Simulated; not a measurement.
The gradient vanishes at this geometry of [H3Si]+ (point group D3h).

```xyz
4

Si     0.0002     0.0001     0.0002
H     -0.6206     1.3349    -0.0034
H      1.4665    -0.1306    -0.0135
H     -0.8461    -1.2043     0.0168
```
Charge +1, spin multiplicity 1.

Problem. Is this stationary point a minimum or a saddle point for PBE0/def2-TZVP, unrestricted as run? Give the evidence from the Hessian.

Solution. Minimum. Harmonic wavenumbers (cm⁻¹): 836, 934, 934, 2270, 2349, 2349. No other multiplicity that converged ends lower. At this point <S²> = 0.00.
